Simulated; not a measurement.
Born–Oppenheimer molecular dynamics of C₂H₇B (10 atoms, charge 0, multiplicity 1). It starts from a relaxed structure.

Theory: RHF/STO-3G.

| Quantity | Value |
| --- | --- |
| ensemble | NVT, Nosé–Hoover chain |
| time step | 1 fs |
| steps asked | 250 |
| set temperature | 400 K |
| thermostat | time constant 50 fs, chain length 5 |
| seed | 716546 |

Frames 5 fs apart, positions in Å, forces in eV/Å.

Velocities at 40.0 fs (Å/ps):

```
C 8.15 -4.46 -1.78
B -6.33 2.84 -1.75
C -1.99 4.32 -0.77
H 11.07 10.96 2.90
H -10.35 -5.28 27.53
H -0.51 -35.99 14.45
H -23.87 -6.23 -16.22
H -3.44 10.11 11.02
H 12.94 -0.04 1.93
H 8.76 -2.27 7.60
```

```xyz
10
Properties=species:S:1:pos:R:3:forces:R:3 time_fs=40.0 energy_less_start_eV=0.178 T=301
C -0.947 0.831 -0.589 0.11 -0.23 1.00
B 0.057 -0.418 -0.427 -1.26 2.34 -0.60
C 0.933 -0.593 0.825 1.12 0.23 0.58
H -1.567 0.817 -1.480 -0.07 -0.21 0.15
H -0.390 1.770 -0.611 0.16 -0.32 -0.03
H -1.583 0.912 0.313 0.29 -0.17 -0.87
H 0.191 -1.146 -1.296 -0.04 -0.73 -0.53
H 0.553 -1.435 1.379 0.31 -0.57 0.22
H 1.045 0.226 1.515 -0.78 0.50 0.05
H 1.948 -0.770 0.497 0.17 -0.83 0.04
10
Properties=species:S:1:pos:R:3:forces:R:3 time_fs=45.0 energy_less_start_eV=0.146 T=354
C -0.912 0.807 -0.584 -0.59 1.42 -0.47
B 0.020 -0.392 -0.450 1.46 -1.42 -0.87
C 0.937 -0.573 0.828 0.29 -0.61 0.53
H -1.531 0.847 -1.474 0.17 -0.07 0.05
H -0.393 1.759 -0.474 -0.01 -0.26 -0.06
H -1.549 0.727 0.266 -0.96 0.25 0.77
H 0.063 -1.191 -1.336 0.05 0.39 0.95
H 0.573 -1.415 1.430 -0.02 0.28 -0.33
H 1.018 0.276 1.509 -0.28 -0.07 -0.48
H 1.949 -0.856 0.544 -0.11 0.09 -0.10
10
Properties=species:S:1:pos:R:3:forces:R:3 time_fs=50.0 energy_less_start_eV=0.320 T=211
C -0.894 0.804 -0.575 -2.49 0.67 1.11
B 0.011 -0.387 -0.484 2.22 -1.73 2.07
C 0.947 -0.563 0.835 -0.79 -0.71 -1.66
H -1.473 0.867 -1.478 0.00 0.38 -0.37
H -0.386 1.722 -0.346 -0.09 0.57 0.03
H -1.627 0.595 0.252 0.82 0.67 -0.93
H -0.059 -1.228 -1.246 0.16 -0.79 -0.66
H 0.572 -1.374 1.444 -0.60 0.02 0.17
H 0.933 0.342 1.423 0.67 0.03 0.20
H 1.939 -0.931 0.573 0.12 0.90 0.04
10
Properties=species:S:1:pos:R:3:forces:R:3 time_fs=55.0 energy_less_start_eV=0.179 T=370
C -0.911 0.821 -0.556 1.33 0.59 -1.34
B 0.044 -0.423 -0.485 -0.56 -1.09 0.25
C 0.943 -0.563 0.818 -0.33 0.66 -0.33
H -1.391 0.964 -1.525 0.13 0.14 0.40
H -0.424 1.745 -0.221 -0.37 -0.44 -0.33
H -1.655 0.584 0.158 -1.27 -0.10 0.93
H -0.134 -1.353 -1.218 0.54 0.94 0.50
H 0.471 -1.305 1.468 0.41 0.09 -0.17
H 0.973 0.387 1.352 0.02 -0.36 0.05
H 1.964 -0.843 0.606 0.10 -0.42 0.05
10
Properties=species:S:1:pos:R:3:forces:R:3 time_fs=60.0 energy_less_start_eV=0.356 T=225
C -0.921 0.841 -0.548 -0.38 -1.78 0.47
B 0.069 -0.476 -0.474 -2.35 2.83 0.35
C 0.936 -0.553 0.791 1.73 0.44 1.06
H -1.295 1.098 -1.531 -0.16 -0.32 -0.14
H -0.504 1.741 -0.136 0.57 0.20 0.26
H -1.798 0.599 0.112 1.05 0.18 -1.05
H -0.107 -1.368 -1.152 0.15 -0.72 -0.90
H 0.431 -1.232 1.474 0.40 -0.32 0.01
H 1.022 0.391 1.305 -0.48 0.35 0.10
H 1.982 -0.829 0.653 -0.52 -0.85 -0.16
10
Properties=species:S:1:pos:R:3:forces:R:3 time_fs=65.0 energy_less_start_eV=0.277 T=320
C -0.925 0.837 -0.540 1.15 -0.36 -0.81
B 0.045 -0.483 -0.461 -1.56 0.67 -1.07
C 0.956 -0.534 0.784 0.18 -0.53 1.09
H -1.210 1.167 -1.538 0.33 -0.30 -0.07
H -0.504 1.710 -0.029 -0.04 -0.62 -0.18
H -1.857 0.620 -0.061 -0.63 -0.39 0.61
H -0.028 -1.428 -1.202 -0.02 1.24 0.57
H 0.472 -1.217 1.479 -0.33 0.06 0.12
H 0.992 0.433 1.272 0.59 -0.22 0.05
H 1.930 -0.986 0.661 0.32 0.46 -0.32
10
Properties=species:S:1:pos:R:3:forces:R:3 time_fs=70.0 energy_less_start_eV=0.210 T=409
C -0.920 0.818 -0.544 -0.88 -0.64 -0.47
B -0.010 -0.466 -0.461 1.36 1.22 1.61
C 0.982 -0.527 0.795 -1.42 -1.18 -0.35
H -1.057 1.174 -1.565 0.14 0.05 0.22
H -0.488 1.594 0.072 -0.27 0.31 -0.09
H -1.931 0.588 -0.172 0.65 0.16 -0.06
H 0.044 -1.314 -1.210 -0.44 -0.76 -0.91
H 0.463 -1.182 1.507 0.09 0.39 0.04
H 1.080 0.449 1.256 0.65 -0.28 0.05
H 1.913 -1.056 0.602 0.13 0.73 -0.06
10
Properties=species:S:1:pos:R:3:forces:R:3 time_fs=75.0 energy_less_start_eV=0.302 T=343
C -0.923 0.792 -0.557 -0.87 1.15 0.45
B -0.040 -0.434 -0.438 2.63 -1.91 -0.28
C 0.985 -0.538 0.801 -0.04 0.43 -0.90
H -0.875 1.189 -1.559 -0.40 0.18 -0.17
H -0.542 1.523 0.140 -0.38 0.54 -0.09
H -1.953 0.569 -0.280 0.06 0.13 -0.34
H 0.017 -1.253 -1.314 -0.30 0.61 1.07
H 0.463 -1.093 1.567 0.38 -0.50 0.33
H 1.293 0.406 1.247 -0.72 0.15 -0.22
H 1.930 -0.993 0.524 -0.36 -0.78 0.15
10
Properties=species:S:1:pos:R:3:forces:R:3 time_fs=80.0 energy_less_start_eV=0.224 T=435
C -0.939 0.788 -0.565 0.30 2.27 0.40
B -0.018 -0.429 -0.411 0.26 0.48 0.74
C 0.985 -0.546 0.793 1.04 -0.54 0.49
H -0.771 1.229 -1.554 -0.40 -0.21 0.35
H -0.693 1.554 0.177 -0.29 -0.16 -0.38
H -1.984 0.567 -0.446 -0.48 -0.30 -0.26
H -0.071 -1.151 -1.279 0.29 -1.39 -0.57
H 0.557 -1.073 1.659 0.09 0.08 -0.70
H 1.374 0.391 1.187 -0.66 0.22 -0.28
H 1.878 -1.078 0.477 -0.15 -0.45 0.21
10
Properties=species:S:1:pos:R:3:forces:R:3 time_fs=85.0 energy_less_start_eV=0.270 T=412
C -0.960 0.820 -0.564 -1.33 -0.88 -0.65
B 0.009 -0.425 -0.380 -2.12 -0.42 -1.47
C 1.006 -0.564 0.789 0.90 -0.83 -0.26
H -0.740 1.256 -1.524 0.34 0.39 -0.39
H -0.900 1.596 0.174 0.06 0.22 0.46
H -2.031 0.516 -0.684 1.41 0.10 0.54
H -0.097 -1.246 -1.251 0.39 0.63 1.05
H 0.641 -1.065 1.664 -1.02 0.10 0.47
H 1.329 0.426 1.076 0.74 -0.19 0.21
H 1.794 -1.245 0.477 0.64 0.89 0.05
10
Properties=species:S:1:pos:R:3:forces:R:3 time_fs=90.0 energy_less_start_eV=0.253 T=438
C -0.990 0.847 -0.575 2.00 -0.16 -0.54
B -0.003 -0.422 -0.368 -0.80 1.27 0.96
C 1.042 -0.595 0.786 -0.44 0.89 0.39
H -0.660 1.335 -1.508 -0.08 -0.05 0.69
H -1.100 1.618 0.205 0.40 -0.89 -0.39
H -1.937 0.451 -0.825 -1.55 -0.34 -0.06
H -0.053 -1.297 -1.088 -0.44 -0.58 -1.15
H 0.553 -1.003 1.688 0.38 0.37 -0.60
H 1.417 0.406 1.003 0.36 -0.55 0.52
H 1.844 -1.258 0.495 0.16 0.04 0.18
10
Properties=species:S:1:pos:R:3:forces:R:3 time_fs=95.0 energy_less_start_eV=0.369 T=336
C -1.003 0.857 -0.600 -0.81 -2.61 -0.34
B -0.032 -0.404 -0.347 0.88 -0.96 -0.55
C 1.074 -0.611 0.785 0.11 1.91 -0.59
H -0.578 1.437 -1.406 -0.13 0.17 -0.33
H -1.223 1.513 0.222 0.29 0.16 0.53
H -1.966 0.395 -0.935 1.10 1.14 0.13
H -0.095 -1.363 -1.072 -0.46 1.26 0.38
H 0.504 -0.895 1.654 0.34 -0.71 0.58
H 1.588 0.304 1.044 -0.45 0.58 0.21
H 1.913 -1.258 0.551 -0.86 -0.92 -0.01
```

Of the whole run (250 fs, mean temperature of the second half 409 K): The conserved energy stayed within 1.6 meV per atom of its start (net change 0.26 meV per atom), so the integration is sound. A run of 0.25 ps of so small a system gives no equilibrium averages. Limits of this set-up: minimal basis.

The run took 100 s on 1 thread of Intel(R) Xeon(R) Processor @ 2.70GHz, on a shared host, peak memory 0.077 GiB.
